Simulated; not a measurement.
The input (input.yaml):

```yaml
crystal:
  periodic: [false, false, false]
  atoms:
    - { symbol: Al, position_ang: [0.703894, 0.57819, -0.731316] }
    - { symbol: F, position_ang: [-1.283209, 1.17078, 1.533593] }
    - { symbol: H, position_ang: [2.064479, 1.06428, -0.020965] }
    - { symbol: H, position_ang: [-0.099403, 1.234033, -1.962804] }
    - { symbol: H, position_ang: [-1.185236, 0.25944, 1.344627] }
    - { symbol: "N", position_ang: [0.018334, -1.068996, -0.114916] }
    - { symbol: H, position_ang: [-0.737915, -1.566211, -0.588509] }
    - { symbol: H, position_ang: [0.519058, -1.671517, 0.54039] }
basis:
  gaussian: { orbitals: "6-31G" }
hamiltonian:
  xc: pbe
  dispersion: d4
relax:
  f_tol: 0.03
  max_steps: 50
```

Launched with:

```bash
$ dft run input.yaml --threads 1 --pin off --max-ram 2048MiB --backend cpu --events-out ev --progress --plain --runs-dir out
```

Hardware: 1 thread of Intel(R) Xeon(R) Platinum 8375C CPU @ 2.90GHz (Ice Lake) (shared host).

Task: Roughly how long does this run take, and how much memory?

Result: 32 s, with a peak of 0.2 GiB, for 16 ionic steps.
